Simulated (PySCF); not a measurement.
PySCF input (MN15/def2-TZVPD):

```python
from pyscf import gto, scf, dft

mol = gto.M(
    atom='''
    O    -0.00000000   -0.00000000   -0.55280743
    O     0.00000000    0.00000000    0.55280743
    ''',
    basis='def2-tzvpd',
    charge=1,
    spin=1,
    symmetry='D2h',
    verbose=4,
)

mf = dft.UKS(mol, xc='mn15').density_fit(auxbasis='def2-universal-jkfit')
mf.grids.level = 4
mf.conv_tol = 1e-9
mf.max_cycle = 100
mf.max_memory = 1500
mf.kernel()
if not mf.converged:
    mf = mf.newton()
    mf.kernel(mf.make_rdm1())
mf.analyze()
```

End of the output:

```
Extra cycle  E= -149.78390158506  delta_E= -1.99e-13  |g|= 1.16e-07  |ddm|= 7.92e-07
converged SCF energy = -149.78390158506  <S^2> = 0.7512979  2S+1 = 2.0012975
**** SCF Summaries ****
Total Energy =                        -149.783901585060448
Nuclear Repulsion Energy =              30.632133054796320
One-electron Energy =                 -259.258548328960273
Two-electron Energy =                   78.842513689103484
Two-electron Coulomb Energy =           95.320556246387767
DFT Exchange-Correlation Energy =      -16.478042557284287
HOMO-LUMO gap [eV] =                     5.931907288986940
Wave-function symmetry = B2g
alpha occupancy for each irrep:     Ag  B1g  B2g  B3g   Au  B1u  B2u  B3u
                                     3    0    1    0    0    2    1    1
beta  occupancy for each irrep:     Ag  B1g  B2g  B3g   Au  B1u  B2u  B3u
                                     3    0    0    0    0    2    1    1
**** MO energy ****
alpha MO #1 (Ag #1), energy= -19.4994762950764 occ= 1
alpha MO #2 (B1u #1), energy= -19.4987207259583 occ= 1
alpha MO #3 (Ag #2), energy= -1.90238248823536 occ= 1
alpha MO #4 (B1u #2), energy= -1.2825111379759 occ= 1
alpha MO #5 (B3u #1), energy= -1.11151243607052 occ= 1
alpha MO #6 (B2u #1), energy= -1.07471874095338 occ= 1
alpha MO #7 (Ag #3), energy= -1.06773013220643 occ= 1
alpha MO #8 (B2g #1), energy= -0.772794320788077 occ= 1
alpha MO #9 (B3g #1), energy= -0.554800746898563 occ= 0
alpha MO #10 (Ag #4), energy= -0.126505516645935 occ= 0
alpha MO #11 (B1u #3), energy= -0.0990519547550406 occ= 0
alpha MO #12 (B2u #2), energy= -0.083783567515644 occ= 0
alpha MO #13 (B3u #2), energy= -0.0830151281669356 occ= 0
alpha MO #14 (Ag #5), energy= -0.0257159547814112 occ= 0
alpha MO #15 (B2g #2), energy= -0.00769851669309207 occ= 0
alpha MO #16 (B3g #2), energy= -0.00705044695634771 occ= 0
alpha MO #17 (B1u #4), energy= -0.00465889552575049 occ= 0
alpha MO #18 (B1g #1), energy= 0.0905475881927294 occ= 0
alpha MO #19 (Ag #6), energy= 0.0911358152796922 occ= 0
alpha MO #20 (B1u #5), energy= 0.103810770253375 occ= 0
alpha MO #21 (Ag #7), energy= 0.199089427484815 occ= 0
alpha MO #22 (B3u #3), energy= 0.259971531213872 occ= 0
alpha MO #23 (B2u #3), energy= 0.262736669052223 occ= 0
alpha MO #24 (B2g #3), energy= 0.264563925036877 occ= 0
alpha MO #25 (B3g #3), energy= 0.273565142136269 occ= 0
alpha MO #26 (B2u #4), energy= 0.288798809134466 occ= 0
alpha MO #27 (B3u #4), energy= 0.290452143443863 occ= 0
alpha MO #28 (B1u #6), energy= 0.304234061832789 occ= 0
alpha MO #29 (Au #1), energy= 0.305285349310616 occ= 0
alpha MO #30 (B1u #7), energy= 0.307783356223188 occ= 0
alpha MO #31 (Ag #8), energy= 0.375124761093289 occ= 0
alpha MO #32 (B1u #8), energy= 0.55504451745589 occ= 0
alpha MO #33 (Ag #9), energy= 0.656258560587084 occ= 0
alpha MO #34 (B2g #4), energy= 0.69490477649239 occ= 0
alpha MO #35 (B3g #4), energy= 0.699456798291697 occ= 0
alpha MO #36 (B1u #9), energy= 1.00677543207413 occ= 0
alpha MO #37 (B1g #2), energy= 1.07747617840872 occ= 0
alpha MO #38 (Ag #10), energy= 1.07894704006992 occ= 0
alpha MO #39 (B3u #5), energy= 1.14616202848093 occ= 0
alpha MO #40 (B2u #5), energy= 1.14626620071019 occ= 0
alpha MO #41 (Au #2), energy= 1.46278811653312 occ= 0
alpha MO #42 (B1u #10), energy= 1.46438666005138 occ= 0
alpha MO #43 (Ag #11), energy= 1.63440752319934 occ= 0
alpha MO #44 (B2g #5), energy= 1.82470936603554 occ= 0
alpha MO #45 (B3g #5), energy= 1.82754577695521 occ= 0
alpha MO #46 (B1u #11), energy= 2.0661789832676 occ= 0
alpha MO #47 (B3u #6), energy= 2.07885917587382 occ= 0
alpha MO #48 (B2u #6), energy= 2.09362233006248 occ= 0
alpha MO #49 (Ag #12), energy= 2.42416655779915 occ= 0
alpha MO #50 (B2g #6), energy= 2.6288270213383 occ= 0
alpha MO #51 (B3g #6), energy= 2.64009244850941 occ= 0
alpha MO #52 (Ag #13), energy= 2.81023890371097 occ= 0
alpha MO #53 (B1u #12), energy= 2.86971866869796 occ= 0
alpha MO #54 (B1u #13), energy= 3.68040079891598 occ= 0
alpha MO #55 (B1g #3), energy= 4.01114922573619 occ= 0
alpha MO #56 (Ag #14), energy= 4.0135185104354 occ= 0
alpha MO #57 (B2u #7), energy= 4.22452403671497 occ= 0
alpha MO #58 (B3u #7), energy= 4.23330386870481 occ= 0
alpha MO #59 (B2u #8), energy= 4.29156944800576 occ= 0
alpha MO #60 (B3u #8), energy= 4.29201893426429 occ= 0
alpha MO #61 (B3g #7), energy= 4.65364403588387 occ= 0
alpha MO #62 (B2g #7), energy= 4.65388027829053 occ= 0
alpha MO #63 (Ag #15), energy= 4.68214817909362 occ= 0
alpha MO #64 (Au #3), energy= 5.34422904918884 occ= 0
alpha MO #65 (B1u #14), energy= 5.34609475632821 occ= 0
alpha MO #66 (B1g #4), energy= 5.5636037003282 occ= 0
alpha MO #67 (Ag #16), energy= 5.57250903518727 occ= 0
alpha MO #68 (B3g #8), energy= 5.74922173294337 occ= 0
alpha MO #69 (B2g #8), energy= 5.757833710536 occ= 0
alpha MO #70 (Au #4), energy= 5.76884140730696 occ= 0
alpha MO #71 (B1u #15), energy= 5.77760015422168 occ= 0
alpha MO #72 (B1u #16), energy= 5.95496141464437 occ= 0
alpha MO #73 (B2u #9), energy= 5.99507644490024 occ= 0
alpha MO #74 (B3u #9), energy= 6.00711789567138 occ= 0
alpha MO #75 (B3g #9), energy= 6.91444457083652 occ= 0
alpha MO #76 (B2g #9), energy= 6.92879614139211 occ= 0
alpha MO #77 (Ag #17), energy= 7.03321948336034 occ= 0
alpha MO #78 (B1u #17), energy= 7.8503661941408 occ= 0
alpha MO #79 (Ag #18), energy= 41.2370683273634 occ= 0
alpha MO #80 (B1u #18), energy= 41.7964676994485 occ= 0
beta  MO #1 (Ag #1), energy= -19.4861769979523 occ= 1
beta  MO #2 (B1u #1), energy= -19.4852028598625 occ= 1
beta  MO #3 (Ag #2), energy= -1.87405447839659 occ= 1
beta  MO #4 (B1u #2), energy= -1.24669420359901 occ= 1
beta  MO #5 (B2u #1), energy= -1.05847344293374 occ= 1
beta  MO #6 (Ag #3), energy= -1.04226522228993 occ= 1
beta  MO #7 (B3u #1), energy= -1.02439643032208 occ= 1
beta  MO #8 (B3g #1), energy= -0.534635461205687 occ= 0
beta  MO #9 (B2g #1), energy= -0.501754113504141 occ= 0
beta  MO #10 (Ag #4), energy= -0.123998183757649 occ= 0
beta  MO #11 (B1u #3), energy= -0.0957503406704276 occ= 0
beta  MO #12 (B2u #2), energy= -0.0836240462601047 occ= 0
beta  MO #13 (B3u #2), energy= -0.0783066263864817 occ= 0
beta  MO #14 (Ag #5), energy= -0.0266141689354882 occ= 0
beta  MO #15 (B3g #2), energy= -0.00676390348951628 occ= 0
beta  MO #16 (B2g #2), energy= -0.0039725678474965 occ= 0
beta  MO #17 (B1u #4), energy= 0.00490569082894154 occ= 0
beta  MO #18 (Ag #6), energy= 0.0947785705034221 occ= 0
beta  MO #19 (B1g #1), energy= 0.0948540662472352 occ= 0
beta  MO #20 (B1u #5), energy= 0.111872498408054 occ= 0
beta  MO #21 (Ag #7), energy= 0.19842909800667 occ= 0
beta  MO #22 (B2u #3), energy= 0.264417084518644 occ= 0
[...]
```
